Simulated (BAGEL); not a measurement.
**C3H4OS (SMILES C#CS(C)=O) at HF/cc-pVDZ (density fitting with qzvpp-jkfit)**

What is the vertical singlet–triplet gap of C3H4OS at HF/cc-pVDZ (density fitting with qzvpp-jkfit)? 

Program for the calculation: BAGEL 1.2.2.

3 further runs of the same task are left out: 1 that didn't finish, 2 set aside as unsound or not needed.

## Step 1: The molecule

C3H4OS has 9 atoms, charge 0, and is taken as a singlet. SMILES: `C#CS(C)=O`. Geometry: relaxed at PBE0-D4/def2-TZVP.

Bond lengths: C1–C2 1.203 Å, C2–S3 1.730 Å, S3–C4 1.802 Å, S3–O5 1.472 Å, C1–H6 1.066 Å, C4–H7 1.089 Å, C4–H8 1.090 Å, C4–H9 1.090 Å. Some angles: C1–C2–S3 172.9°, C2–S3–C4 95.1°, C2–S3–O5 109.5°, C4–S3–O5 107.3°, C2–C1–H6 179.1°, S3–C4–H7 108.9°, S3–C4–H8 109.3°, S3–C4–H9 106.0°, H7–C4–H8 111.4°, H7–C4–H9 110.6°.

## Step 2: The energy at HF/cc-pVDZ (density fitting with qzvpp-jkfit)

File hf.json:

```json
{ "bagel" : [

{
  "title" : "molecule",
  "basis" : "cc-pvdz.json",
  "df_basis" : "qzvpp-jkfit",
  "angstrom" : true,
  "geometry" : [
    { "atom" : "C", "xyz" : [   -2.146900,    0.122800,    0.836600 ] },
    { "atom" : "C", "xyz" : [   -1.125200,    0.383300,    0.257500 ] },
    { "atom" : "S", "xyz" : [    0.233800,    0.915800,   -0.670800 ] },
    { "atom" : "C", "xyz" : [    1.163100,   -0.617600,   -0.488800 ] },
    { "atom" : "O", "xyz" : [    0.958000,    1.958500,    0.074000 ] },
    { "atom" : "H", "xyz" : [   -3.042600,   -0.113900,    1.363200 ] },
    { "atom" : "H", "xyz" : [    1.362100,   -0.785900,    0.568900 ] },
    { "atom" : "H", "xyz" : [    0.591500,   -1.438800,   -0.922200 ] },
    { "atom" : "H", "xyz" : [    2.095000,   -0.470300,   -1.035500 ] }
  ]
},
{ "title" : "hf" },
{ "title" : "print", "file" : "orbitals.molden", "orbitals" : true }

]}
```

The basis set cc-pVDZ is read from a file made from the Basis Set Exchange's data (not shown).

Started as:

```console
$ BAGEL_NUM_THREADS=1 BAGEL hf.json > hf.out
```

Log:

```text
* using 1 threads per process

  ===============================================================
  ===============================================================

  *** Geometry ***

  { "atom" : "C", "xyz" : [     -4.057053,      0.232058,      1.580945 ] },
  { "atom" : "C", "xyz" : [     -2.126320,      0.724332,      0.486604 ] },
  { "atom" : "S", "xyz" : [      0.441818,      1.730611,     -1.267628 ] },
  { "atom" : "C", "xyz" : [      2.197940,     -1.167095,     -0.923698 ] },
  { "atom" : "O", "xyz" : [      1.810358,      3.701029,      0.139840 ] },
  { "atom" : "H", "xyz" : [     -5.749681,     -0.215240,      2.576075 ] },
  { "atom" : "H", "xyz" : [      2.573996,     -1.485136,      1.075065 ] },
  { "atom" : "H", "xyz" : [      1.117773,     -2.718938,     -1.742705 ] },
  { "atom" : "H", "xyz" : [      3.958976,     -0.888738,     -1.956811 ] },

  Number of auxiliary basis functions:      502

  Since a DF basis is specified, we compute 2- and 3-index integrals:
    o Being stored without compression. Storage requirement is 0.035 GB

  Number of basis functions:       94
  Number of electrons      :       46

    * METHOD: MOLECULE                             0.26

  *** RHF ***

  === Nuclear Repulsion ===
   213.9930747147

      * DIIS with orbital gradients will be used.

  === RHF iteration (cc-pvdz.json) ===
      0       -587.88786922          0.01775292           0.09
      1       -588.02997675          0.01339385           0.09
      2       -588.17027242          0.00247271           0.09
      3       -588.17498440          0.00095724           0.09
      4       -588.17568894          0.00018269           0.09
      5       -588.17572260          0.00007019           0.09
      6       -588.17572878          0.00002188           0.09
      7       -588.17573029          0.00000822           0.09
      8       -588.17573046          0.00000357           0.09
      9       -588.17573049          0.00000216           0.09
     10       -588.17573049          0.00000136           0.09
     11       -588.17573050          0.00000060           0.09
     12       -588.17573050          0.00000032           0.09
     13       -588.17573050          0.00000013           0.09
     14       -588.17573050          0.00000005           0.09
     15       -588.17573050          0.00000002           0.09
     16       -588.17573050          0.00000002           0.09
     17       -588.17573050          0.00000001           0.09
    * SCF iteration converged.

    * Permanent dipole moment:
           (    0.632615,     1.538338,     0.308366) a.u.

    * METHOD: HF                                   1.80

    * METHOD: PRINT                                0.02

  ===============================================================
```

It took 2.2 s on 1 thread of Arm Neoverse V2, shared host; peak memory 0.14 GiB.

## Step 3: The triplet, same level

File job.json:

```json
{ "bagel" : [

{
  "title" : "molecule",
  "basis" : "cc-pvdz.json",
  "df_basis" : "qzvpp-jkfit",
  "angstrom" : "true",
  "geometry" : [
    { "atom" : "C", "xyz" : [      -2.146900,       0.122800,       0.836600 ] },
    { "atom" : "C", "xyz" : [      -1.125200,       0.383300,       0.257500 ] },
    { "atom" : "S", "xyz" : [       0.233800,       0.915800,      -0.670800 ] },
    { "atom" : "C", "xyz" : [       1.163100,      -0.617600,      -0.488800 ] },
    { "atom" : "O", "xyz" : [       0.958000,       1.958500,       0.074000 ] },
    { "atom" : "H", "xyz" : [      -3.042600,      -0.113900,       1.363200 ] },
    { "atom" : "H", "xyz" : [       1.362100,      -0.785900,       0.568900 ] },
    { "atom" : "H", "xyz" : [       0.591500,      -1.438800,      -0.922200 ] },
    { "atom" : "H", "xyz" : [       2.095000,      -0.470300,      -1.035500 ] }
  ]
},

{
  "title" : "uhf",
  "nopen" : 2
},

{
  "title" : "print",
  "file" : "orbitals.molden",
  "orbitals" : "true"
}

]}
```

The basis set cc-pVDZ is read from a file made from the Basis Set Exchange's data (not shown).

Started as:

```console
$ BAGEL_NUM_THREADS=1 BAGEL job.json > job.out
```

Log:

```text
* using 1 threads per process

  ===============================================================
  ===============================================================

  *** Geometry ***

  { "atom" : "C", "xyz" : [     -4.057053,      0.232058,      1.580945 ] },
  { "atom" : "C", "xyz" : [     -2.126320,      0.724332,      0.486604 ] },
  { "atom" : "S", "xyz" : [      0.441818,      1.730611,     -1.267628 ] },
  { "atom" : "C", "xyz" : [      2.197940,     -1.167095,     -0.923698 ] },
  { "atom" : "O", "xyz" : [      1.810358,      3.701029,      0.139840 ] },
  { "atom" : "H", "xyz" : [     -5.749681,     -0.215240,      2.576075 ] },
  { "atom" : "H", "xyz" : [      2.573996,     -1.485136,      1.075065 ] },
  { "atom" : "H", "xyz" : [      1.117773,     -2.718938,     -1.742705 ] },
  { "atom" : "H", "xyz" : [      3.958976,     -0.888738,     -1.956811 ] },

  Number of auxiliary basis functions:      502

  Since a DF basis is specified, we compute 2- and 3-index integrals:
    o Being stored without compression. Storage requirement is 0.035 GB

  Number of basis functions:       94
  Number of electrons      :       46

    * METHOD: MOLECULE                             0.25

  *** Open-shell HF ***

  === Nuclear Repulsion ===
   213.9930747147

      * DIIS with orbital gradients will be used.

  === UHF iteration (cc-pvdz.json) ===
      0       -587.62523033          0.03779328           0.18
      1       -587.77283318          0.03124591           0.18
      2       -587.84462104          0.02482930           0.18
      3       -587.98466884          0.00245853           0.18
      4       -587.99138287          0.00179395           0.17
      5       -587.99665886          0.00149068           0.18
      6       -588.00181666          0.00136525           0.18
      7       -588.00999228          0.00096682           0.18
      8       -588.01276449          0.00049241           0.18
      9       -588.01350742          0.00032072           0.18
     10       -588.01384458          0.00026823           0.18
     11       -588.01387619          0.00017847           0.18
     12       -588.01396305          0.00010608           0.18
     13       -588.01400636          0.00008285           0.18
     14       -588.01405412          0.00006023           0.18
     15       -588.01406866          0.00005190           0.18
     16       -588.01409018          0.00004612           0.18
     17       -588.01411672          0.00003127           0.18
     18       -588.01412912          0.00002344           0.18
     19       -588.01413480          0.00001593           0.18
     20       -588.01413722          0.00001109           0.18
     21       -588.01413822          0.00000769           0.18
     22       -588.01413848          0.00000522           0.18
     23       -588.01413866          0.00000428           0.18
     24       -588.01413876          0.00000254           0.18
     25       -588.01413879          0.00000183           0.18
     26       -588.01413880          0.00000153           0.18
     27       -588.01413882          0.00000126           0.18
     28       -588.01413883          0.00000098           0.18
     29       -588.01413884          0.00000079           0.18
     30       -588.01413884          0.00000060           0.18
     31       -588.01413885          0.00000042           0.18
     32       -588.01413885          0.00000033           0.18
     33       -588.01413885          0.00000030           0.18
     34       -588.01413885          0.00000025           0.18
     35       -588.01413885          0.00000022           0.18
     36       -588.01413885          0.00000018           0.18
     37       -588.01413885          0.00000013           0.18
     38       -588.01413885          0.00000010           0.18
     39       -588.01413885          0.00000008           0.18
     40       -588.01413885          0.00000006           0.18
     41       -588.01413885          0.00000006           0.18
     42       -588.01413885          0.00000005           0.18
     43       -588.01413885          0.00000004           0.18
     44       -588.01413885          0.00000003           0.18
     45       -588.01413885          0.00000002           0.18
     46       -588.01413885          0.00000002           0.18
     47       -588.01413885          0.00000001           0.18
     48       -588.01413885          0.00000001           0.18
    * SCF iteration converged.

    * S^2 (UHF) is 2.1259

    * Permanent dipole moment:
           (   -0.663985,     0.808938,     0.349686) a.u.

    * METHOD: UHF                                  8.91

    * METHOD: PRINT                                0.02

  ===============================================================
```

It took 9.6 s on 1 thread of Arm Neoverse V2, shared host; peak memory 0.14 GiB.

## Step 4: Results

Level: HF/cc-pVDZ (density fitting with qzvpp-jkfit).

```
                                        quantity          value
                           singlet: total energy  -588.17573 Eh
                          singlet: dipole moment         4.30 D
                            singlet: HOMO energy      -10.03 eV
                            singlet: LUMO energy        3.67 eV
                          singlet: HOMO–LUMO gap       13.70 eV
                           triplet: total energy  -588.01414 Eh
                          triplet: dipole moment         2.80 D
                                   triplet: ⟨S²⟩          2.126
vertical energy of the triplet above the singlet       4.397 eV
```

In words: At this shape the triplet lies 4.40 eV (424 kJ/mol) above the singlet. ⟨S²⟩ (triplet) is 2.13 where a pure triplet has 2.00: the reference is spin-contaminated.
